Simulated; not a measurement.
# CHClN radical: geometry and frequencies at several levels

Wanted for CHClN radical: geometry and frequencies at several levels. Spin multiplicity 2.

Method: the levels named in each step.

### 1 The structure to begin with

Bond lengths: C1–N2 1.137 Å, C1–H4 1.059 Å. Angles: N2–C1–H4 180.0°.

Coordinates:

```xyz
4

C     0.3585   -0.8219    1.9273
N    -0.6974   -0.6709    1.5325
Cl    0.1159    0.5709   -1.3237
H     1.3411   -0.9628    2.2957
```

### 2 A rough first relaxation, PBE-D4/def2-SVP

This run stands in another session on the same molecule. It ended at:

```xyz
4

C     0.4876   -0.8060    1.8956
N    -0.2423   -0.4579    1.0556
Cl   -0.2878    0.5123   -1.2041
H     1.1607   -1.1332    2.6847
```

### 3 Relaxation, HF/STO-3G

File input.yaml:

```yaml
crystal:
  periodic: [false, false, false]
  atoms:
    - { symbol: C, position_ang: [0.48763743, -0.80598781, 1.8956224] }
    - { symbol: "N", position_ang: [-0.24226008, -0.45791196, 1.05559625] }
    - { symbol: Cl, position_ang: [-0.28780731, 0.51233807, -1.20407195] }
    - { symbol: H, position_ang: [1.16066997, -1.1331883, 2.68473329] }
magnetization:
  spin_polarized: true
  initial_magnetization: 1
basis:
  gaussian: { orbitals: STO-3G }
hamiltonian:
  xc: hf
relax:
  f_tol: 0.002
  max_steps: 150
```

Started as:

```
> dft run input.yaml --threads 2 --pin off --max-ram 5120MiB --backend cpu --events-out ev --progress --plain --runs-dir out
```

The program printed:

```text
Warning: RAYON_NUM_THREADS=2 ignored (pool sized by the plan → 2); use --threads N
The last accepted step is kept in <dir> (removed where the run ends without a failure and the disk answers)
Engine: dft, x86_64-unknown-linux-gnu
Functional definition: HF
  exchange = exact_x
  correlation = 0
266 factors; integrals over basis functions are off by at most 5.7e-6 eV
mean field evaluation 1: about -14856.2818 eV, gradient 2.0e1 eV
mean field evaluation 2: about -14856.3096 eV, gradient 2.0e1 eV
mean field evaluation 4: about -14862.7308 eV, gradient 4.5e0 eV
mean field evaluation 8: about -14863.2189 eV, gradient 5.3e-2 eV
mean field evaluation 16: about -14863.2134 eV, gradient 2.3e-2 eV
mean field evaluation 32: about -14862.8950 eV, gradient 1.0e0 eV
mean field evaluation 64: about -14859.2247 eV, gradient 1.3e1 eV
mean field evaluation 96: about -14863.2218 eV, gradient 5.9e-2 eV
mean field evaluation 128: about -14863.2158 eV, gradient 6.2e-1 eV
mean field evaluation 160: about -14862.9775 eV, gradient 3.4e0 eV
mean field -14863.22766492 eV, -546.2135420284 hartree, gradient 2.3e-5 eV, S^2 0.870374; 4 other end points of the search recorded, 0 dependent functions left out
the calculation of the forces begins
reference -14863.22766492 eV, -546.2135420284 hartree; 16, 15 occupied and 4, 5 virtual orbitals, 266 factors
relax step   1: F+E_penalty+E_count = -14863.22766492 eV  Δ(F+E_penalty+E_count) = +0.000e0 eV  max|allowed force component| = 9.772e-1 eV/Å  Δτ_max = 0.0000 Å  (305 SCF iters, accepted)
these checks for a lower state are left out or cut short: starts, cluster_reference, orbital_swaps, neighbouring_geometries, increment
266 factors; integrals over basis functions are off by at most 4.3e-6 eV
mean field -14863.34108442 eV, -546.2177101181 hartree, gradient 5.9e-6 eV, S^2 0.852125; 1 other end points of the search recorded, 0 dependent functions left out
the calculation of the forces begins
reference -14863.34108442 eV, -546.2177101181 hartree; 16, 15 occupied and 4, 5 virtual orbitals, 266 factors
relax step   2: F+E_penalty+E_count = -14863.34108442 eV  Δ(F+E_penalty+E_count) = -1.134e-1 eV  max|allowed force component| = 4.661e-1 eV/Å  Δτ_max = 0.1590 Å  (145 SCF iters, accepted)
these checks for a lower state are left out or cut short: starts, cluster_reference, orbital_swaps, neighbouring_geometries, increment
266 factors; integrals over basis functions are off by at most 4.4e-6 eV
mean field evaluation 192: about -14863.3636 eV, gradient 3.1e-2 eV
mean field -14863.35927414 eV, -546.2183785779 hartree, gradient 2.2e-6 eV, S^2 0.811271; 1 other end points of the search recorded, 0 dependent functions left out
the calculation of the forces begins
reference -14863.35927414 eV, -546.2183785779 hartree; 16, 15 occupied and 4, 5 virtual orbitals, 266 factors
relax step   3: F+E_penalty+E_count = -14863.35927414 eV  Δ(F+E_penalty+E_count) = -1.819e-2 eV  max|allowed force component| = 2.308e-1 eV/Å  Δτ_max = 0.0786 Å  (170 SCF iters, accepted)
these checks for a lower state are left out or cut short: starts, cluster_reference, orbital_swaps, neighbouring_geometries, increment
266 factors; integrals over basis functions are off by at most 4.5e-6 eV
mean field evaluation 224: about -14863.3783 eV, gradient 3.6e-2 eV
mean field -14863.36934247 eV, -546.2187485824 hartree, gradient 8.1e-7 eV, S^2 0.767841; 1 other end points of the search recorded, 0 dependent functions left out
the calculation of the forces begins
reference -14863.36934247 eV, -546.2187485824 hartree; 16, 15 occupied and 4, 5 virtual orbitals, 266 factors
relax step   4: F+E_penalty+E_count = -14863.36934247 eV  Δ(F+E_penalty+E_count) = -1.007e-2 eV  max|allowed force component| = 4.342e-2 eV/Å  Δτ_max = 0.1063 Å  (125 SCF iters, accepted)
these checks for a lower state are left out or cut short: starts, cluster_reference, orbital_swaps, neighbouring_geometries, increment
266 factors; integrals over basis functions are off by at most 4.6e-6 eV
mean field evaluation 256: about -14863.3723 eV, gradient 2.8e-5 eV
mean field -14863.37227191 eV, -546.2188562372 hartree, gradient 4.6e-7 eV, S^2 0.765044; 0 other end points of the search recorded, 0 dependent functions left out
the calculation of the forces begins
reference -14863.37227191 eV, -546.2188562372 hartree; 16, 15 occupied and 4, 5 virtual orbitals, 266 factors
relax step   5: F+E_penalty+E_count = -14863.37227191 eV  Δ(F+E_penalty+E_count) = -2.929e-3 eV  max|allowed force component| = 4.775e-2 eV/Å  Δτ_max = 0.0831 Å  (117 SCF iters, accepted)
these checks for a lower state are left out or cut short: starts, cluster_reference, orbital_swaps, neighbouring_geometries, increment
266 factors; integrals over basis functions are off by at most 4.7e-6 eV
mean field evaluation 288: about -14863.3736 eV, gradient 5.5e-5 eV
mean field -14863.37357791 eV, -546.2189042318 hartree, gradient 4.7e-9 eV, S^2 0.752354; 0 other end points of the search recorded, 0 dependent functions left out
the calculation of the forces begins
reference -14863.37357791 eV, -546.2189042318 hartree; 16, 15 occupied and 4, 5 virtual orbitals, 266 factors
relax step   6: F+E_penalty+E_count = -14863.37357791 eV  Δ(F+E_penalty+E_count) = -1.306e-3 eV  max|allowed force component| = 2.356e-2 eV/Å  Δτ_max = 0.0731 Å  (298 SCF iters, accepted)
these checks for a lower state are left out or cut short: starts, cluster_reference, orbital_swaps, neighbouring_geometries, increment
266 factors; integrals over basis functions are off by at most 4.9e-6 eV
mean field evaluation 320: about -14863.3743 eV, gradient 1.3e-2 eV
mean field -14863.37436067 eV, -546.2189329975 hartree, gradient 3.6e-8 eV, S^2 0.756449; 0 other end points of the search recorded, 0 dependent functions left out
the calculation of the forces begins
reference -14863.37436067 eV, -546.2189329975 hartree; 16, 15 occupied and 4, 5 virtual orbitals, 266 factors
relax step   7: F+E_penalty+E_count = -14863.37436067 eV  Δ(F+E_penalty+E_count) = -7.828e-4 eV  max|allowed force component| = 9.569e-2 eV/Å  Δτ_max = 0.0668 Å  (180 SCF iters, accepted)
these checks for a lower state are left out or cut short: starts, cluster_reference, orbital_swaps, neighbouring_geometries, increment
266 factors; integrals over basis functions are off by at most 5.0e-6 eV
mean field evaluation 352: about -14863.3752 eV, gradient 3.4e-5 eV
mean field -14863.37519673 eV, -546.2189637223 hartree, gradient 3.1e-8 eV, S^2 0.756571; 0 other end points of the search recorded, 0 dependent functions left out
the calculation of the forces begins
reference -14863.37519673 eV, -546.2189637223 hartree; 16, 15 occupied and 4, 5 virtual orbitals, 266 factors
relax step   8: F+E_penalty+E_count = -14863.37519673 eV  Δ(F+E_penalty+E_count) = -8.361e-4 eV  max|allowed force component| = 1.259e-1 eV/Å  Δτ_max = 0.0573 Å  (139 SCF iters, accepted)
these checks for a lower state are left out or cut short: starts, cluster_reference, orbital_swaps, neighbouring_geometries, increment
266 factors; integrals over basis functions are off by at most 5.1e-6 eV
mean field evaluation 384: about -14863.3759 eV, gradient 2.2e-5 eV
mean field -14863.37589293 eV, -546.2189893070 hartree, gradient 7.1e-6 eV, S^2 0.787019; 0 other end points of the search recorded, 0 dependent functions left out
the calculation of the forces begins
reference -14863.37589293 eV, -546.2189893070 hartree; 16, 15 occupied and 4, 5 virtual orbitals, 266 factors
relax step   9: F+E_penalty+E_count = -14863.37589293 eV  Δ(F+E_penalty+E_count) = -6.962e-4 eV  max|allowed force component| = 1.870e-1 eV/Å  Δτ_max = 0.0667 Å  (116 SCF iters, accepted)
these checks for a lower state are left out or cut short: starts, cluster_reference, orbital_swaps, neighbouring_geometries, increment
266 factors; integrals over basis functions are off by at most 5.1e-6 eV
mean field -14863.37733030 eV, -546.2190421297 hartree, gradient 1.4e-6 eV, S^2 0.782785; 0 other end points of the search recorded, 0 dependent functions left out
the calculation of the forces begins
reference -14863.37733030 eV, -546.2190421297 hartree; 16, 15 occupied and 4, 5 virtual orbitals, 266 factors
relax step  10: F+E_penalty+E_count = -14863.37733030 eV  Δ(F+E_penalty+E_count) = -1.437e-3 eV  max|allowed force component| = 1.064e-1 eV/Å  Δτ_max = 0.0307 Å  (87 SCF iters, accepted)
these checks for a lower state are left out or cut short: starts, cluster_reference, orbital_swaps, neighbouring_geometries, increment
266 factors; integrals over basis functions are off by at most 5.3e-6 eV
mean field evaluation 416: about -14863.3787 eV, gradient 1.7e-3 eV
mean field -14863.37871269 eV, -546.2190929316 hartree, gradient 3.2e-6 eV, S^2 0.785374; 0 other end points of the search recorded, 0 dependent functions left out
the calculation of the forces begins
reference -14863.37871269 eV, -546.2190929316 hartree; 16, 15 occupied and 4, 5 virtual orbitals, 266 factors
relax step  11: F+E_penalty+E_count = -14863.37871269 eV  Δ(F+E_penalty+E_count) = -1.382e-3 eV  max|allowed force component| = 6.444e-2 eV/Å  Δτ_max = 0.0643 Å  (78 SCF iters, accepted)
these checks for a lower state are left out or cut short: starts, cluster_reference, orbital_swaps, neighbouring_geometries, increment
266 factors; integrals over basis functions are off by at most 5.4e-6 eV
mean field -14863.37936360 eV, -546.2191168521 hartree, gradient 1.3e-6 eV, S^2 0.790459; 0 other end points of the search recorded, 0 dependent functions left out
the calculation of the forces begins
reference -14863.37936360 eV, -546.2191168521 hartree; 16, 15 occupied and 4, 5 virtual orbitals, 266 factors
relax step  12: F+E_penalty+E_count = -14863.37936360 eV  Δ(F+E_penalty+E_count) = -6.509e-4 eV  max|allowed force component| = 8.715e-2 eV/Å  Δτ_max = 0.0485 Å  (89 SCF iters, accepted)
these checks for a lower state are left out or cut short: starts, cluster_reference, orbital_swaps, neighbouring_geometries, increment
266 factors; integrals over basis functions are off by at most 5.4e-6 eV
mean field evaluation 448: about -14863.3903 eV, gradient 1.4e-2 eV
mean field -14863.37955250 eV, -546.2191237937 hartree, gradient 9.8e-6 eV, S^2 0.810566; 0 other end points of the search recorded, 0 dependent functions left out
the calculation of the forces begins
reference -14863.37955250 eV, -546.2191237937 hartree; 16, 15 occupied and 4, 5 virtual orbitals, 266 factors
relax step  13: F+E_penalty+E_count = -14863.37955250 eV  Δ(F+E_penalty+E_count) = -1.889e-4 eV  max|allowed force component| = 2.110e-1 eV/Å  Δτ_max = 0.0971 Å  (63 SCF iters, accepted)
these checks for a lower state are left out or cut short: starts, cluster_reference, orbital_swaps, neighbouring_geometries, increment
266 factors; integrals over basis functions are off by at most 5.5e-6 eV
mean field -14863.38010847 eV, -546.2191442254 hartree, gradient 5.6e-6 eV, S^2 0.795550; 0 other end points of the search recorded, 0 dependent functions left out
the calculation of the forces begins
reference -14863.38010847 eV, -546.2191442254 hartree; 16, 15 occupied and 4, 5 virtual orbitals, 266 factors
relax step  14: F+E_penalty+E_count = -14863.38010847 eV  Δ(F+E_penalty+E_count) = -5.560e-4 eV  max|allowed force component| = 1.088e-1 eV/Å  Δτ_max = 0.0078 Å  (61 SCF iters, accepted)
these checks for a lower state are left out or cut short: starts, cluster_reference, orbital_swaps, neighbouring_geometries, increment
266 factors; integrals over basis functions are off by at most 5.6e-6 eV
mean field evaluation 480: about -14863.3802 eV, gradient 3.3e-3 eV
mean field -14863.38021000 eV, -546.2191479564 hartree, gradient 3.1e-6 eV, S^2 0.769627; 0 other end points of the search recorded, 0 dependent functions left out
the calculation of the forces begins
reference -14863.38021000 eV, -546.2191479564 hartree; 16, 15 occupied and 4, 5 virtual orbitals, 266 factors
relax step  15: F+E_penalty+E_count = -14863.38021000 eV  Δ(F+E_penalty+E_count) = -1.015e-4 eV  max|allowed force component| = 1.679e-1 eV/Å  Δτ_max = 0.0252 Å  (76 SCF iters, accepted)
these checks for a lower state are left out or cut short: starts, cluster_reference, orbital_swaps, neighbouring_geometries, increment
266 factors; integrals over basis functions are off by at most 5.6e-6 eV
mean field evaluation 512: about -14863.3804 eV, gradient 1.8e-5 eV
mean field -14863.38040772 eV, -546.2191552225 hartree, gradient 4.2e-6 eV, S^2 0.782775; 0 other end points of the search recorded, 0 dependent functions left out
the calculation of the forces begins
reference -14863.38040772 eV, -546.2191552225 hartree; 16, 15 occupied and 4, 5 virtual orbitals, 266 factors
relax step  16: F+E_penalty+E_count = -14863.38040772 eV  Δ(F+E_penalty+E_count) = -1.977e-4 eV  max|allowed force component| = 9.335e-3 eV/Å  Δτ_max = 0.0174 Å  (74 SCF iters, accepted)
these checks for a lower state are left out or cut short: starts, cluster_reference, orbital_swaps, neighbouring_geometries, increment
266 factors; integrals over basis functions are off by at most 5.6e-6 eV
mean field -14863.38043005 eV, -546.2191560433 hartree, gradient 3.8e-6 eV, S^2 0.781009; 0 other end points of the search recorded, 0 dependent functions left out
the calculation of the forces begins
reference -14863.38043005 eV, -546.2191560433 hartree; 16, 15 occupied and 4, 5 virtual orbitals, 266 factors
relax step  17: F+E_penalty+E_count = -14863.38043005 eV  Δ(F+E_penalty+E_count) = -2.234e-5 eV  max|allowed force component| = 7.679e-3 eV/Å  Δτ_max = 0.0094 Å  (67 SCF iters, accepted)
these checks for a lower state are left out or cut short: starts, cluster_reference, orbital_swaps, neighbouring_geometries, increment
266 factors; integrals over basis functions are off by at most 5.6e-6 eV
mean field evaluation 544: about -14863.3805 eV, gradient 3.2e-5 eV
mean field -14863.38045735 eV, -546.2191570464 hartree, gradient 7.4e-7 eV, S^2 0.783551; 0 other end points of the search recorded, 0 dependent functions left out
the calculation of the forces begins
reference -14863.38045735 eV, -546.2191570464 hartree; 16, 15 occupied and 4, 5 virtual orbitals, 266 factors
relax step  18: F+E_penalty+E_count = -14863.38045735 eV  Δ(F+E_penalty+E_count) = -2.729e-5 eV  max|allowed force component| = 1.467e-2 eV/Å  Δτ_max = 0.0280 Å  (88 SCF iters, accepted)
these checks for a lower state are left out or cut short: starts, cluster_reference, orbital_swaps, neighbouring_geometries, increment
266 factors; integrals over basis functions are off by at most 5.6e-6 eV
mean field evaluation 576: about -14863.3805 eV, gradient 1.0e-6 eV
mean field -14863.38046045 eV, -546.2191571606 hartree, gradient 1.0e-6 eV, S^2 0.782033; 0 other end points of the search recorded, 0 dependent functions left out
the calculation of the forces begins
reference -14863.38046045 eV, -546.2191571606 hartree; 16, 15 occupied and 4, 5 virtual orbitals, 266 factors
relax step  19: F+E_penalty+E_count = -14863.38046045 eV  Δ(F+E_penalty+E_count) = -3.107e-6 eV  max|allowed force component| = 8.981e-4 eV/Å  Δτ_max = 0.0014 Å  (81 SCF iters, accepted)
266 factors; integrals over basis functions are off by at most 5.6e-6 eV
mean field evaluation 608: about -14863.2340 eV, gradient 8.3e-4 eV
mean field evaluation 640: about -14863.3107 eV, gradient 1.5e-1 eV
mean field evaluation 672: about -14863.3572 eV, gradient 3.6e-1 eV
mean field evaluation 704: about -14863.2321 eV, gradient 4.8e-1 eV
mean field evaluation 736: about -14853.2192 eV, gradient 1.1e1 eV
mean field evaluation 768: about -14855.1136 eV, gradient 2.8e0 eV
mean field evaluation 800: about -14863.3788 eV, gradient 5.6e-1 eV
mean field evaluation 832: about -14857.5817 eV, gradient 1.4e1 eV
mean field -14863.38046045 eV, -546.2191571606 hartree, gradient 2.9e-6 eV, S^2 0.782032; 7 other end points of the search recorded, 0 dependent functions left out
the calculation of the forces begins
reference -14863.38046045 eV, -546.2191571606 hartree; 16, 15 occupied and 4, 5 virtual orbitals, 266 factors
Total energy: -14863.38046045 eV, -546.2191571606 hartree
Atom 0 at     0.587509    -0.871820     2.052927 Å, force    -0.000049     0.000106    -0.000249 eV/Å
Atom 1 at     0.255068    -0.440028     1.034454 Å, force     0.000303    -0.000386     0.000910 eV/Å
Atom 2 at    -0.619927     0.699055    -1.652239 Å, force     0.000008    -0.000023     0.000053 eV/Å
Atom 3 at     0.895590    -1.271957     2.996738 Å, force    -0.000262     0.000302    -0.000714 eV/Å
Dipole moment:     0.157265    -0.204287     0.481854 e Å
```

Run time: 23 s. Hardware: 2 threads of Intel Xeon at 2.50GHz (Skylake/Cascade Lake), shared host; peak memory 0.11 GiB.

Relaxation path:

| step | E - E(step 1) (eV) | largest force component (eV/Å) |
| --- | --- | --- |
| 1 | 0.0000 | 0.9772 |
| 2 | -0.1134 | 0.4661 |
| 3 | -0.1316 | 0.2308 |
| 4 | -0.1417 | 0.0434 |
| 5 | -0.1446 | 0.0478 |
| 6 | -0.1459 | 0.0236 |
| 7 | -0.1467 | 0.0957 |
| 8 | -0.1475 | 0.1259 |
| 9 | -0.1482 | 0.1870 |
| 10 | -0.1497 | 0.1064 |
| 11 | -0.1510 | 0.0644 |
| 12 | -0.1517 | 0.0872 |
| 13 | -0.1519 | 0.2110 |
| 14 | -0.1524 | 0.1088 |
| 15 | -0.1525 | 0.1679 |
| 16 | -0.1527 | 0.0093 |
| 17 | -0.1528 | 0.0077 |
| 18 | -0.1528 | 0.0147 |
| 19 | -0.1528 | 0.0009 |

Step 1 is the start.

Before: Bond lengths: C1–N2 1.166 Å, C1–H4 1.088 Å. Angles: N2–C1–H4 179.5°.

After: Bond lengths: C1–N2 1.155 Å, C1–H4 1.070 Å. Angles: N2–C1–H4 180.0°.

### 4 Frequencies, HF/STO-3G

File input.yaml:

```yaml
crystal:
  periodic: [false, false, false]
  atoms:
    - { symbol: C, position_ang: [0.58750926, -0.87182007, 2.05292663] }
    - { symbol: "N", position_ang: [0.25506751, -0.4400283, 1.03445424] }
    - { symbol: Cl, position_ang: [-0.61992671, 0.69905519, -1.65223906] }
    - { symbol: H, position_ang: [0.89558995, -1.27195682, 2.99673817] }
magnetization:
  spin_polarized: true
  initial_magnetization: 1
basis:
  gaussian: { orbitals: STO-3G }
hamiltonian:
  xc: hf
phonons: {}
```

Started as:

```
> dft run input.yaml --threads 2 --pin off --max-ram 5120MiB --backend cpu --events-out ev --progress --plain --runs-dir out
```

The program printed, shortened:

```text
Warning: RAYON_NUM_THREADS=2 ignored (pool sized by the plan → 2); use --threads N
[...]
[... 1 set-up line as earlier in the session ...]
[...]
263 factors; integrals over basis functions are off by at most 5.6e-6 eV
[...]
mean field -14863.38045134 eV, -546.2191568258 hartree, gradient 7.8e-6 eV, S^2 0.782030; 6 other end points of the search recorded, 0 dependent functions left out
[...]
reference -14863.38045134 eV, -546.2191568258 hartree; 16, 15 occupied and 4, 5 virtual orbitals, 263 factors
[...]
Atom 0 at     0.587509    -0.871820     2.052927 Å, force    -0.000059     0.000116    -0.000272 eV/Å
Atom 1 at     0.255068    -0.440028     1.034454 Å, force     0.000321    -0.000406     0.000959 eV/Å
Atom 2 at    -0.619927     0.699055    -1.652239 Å, force    -0.000001    -0.000012     0.000027 eV/Å
Atom 3 at     0.895590    -1.271957     2.996738 Å, force    -0.000262     0.000302    -0.000714 eV/Å
Dipole moment:     0.157265    -0.204287     0.481854 e Å
Vibrations: 39.47 40.41 67.64 936.10 936.14 1748.39 3857.40 cm⁻¹, zero-point energy 0.472724 eV
```

Run time: 7.7 s. Hardware: 2 threads of Intel Xeon at 2.50GHz (Skylake/Cascade Lake), shared host; peak memory 0.082 GiB.

Harmonic frequencies (cm⁻¹; negative: imaginary): 39, 40, 68, 936, 936, 1748, 3857.

(Part 1 of 3 ends here.)
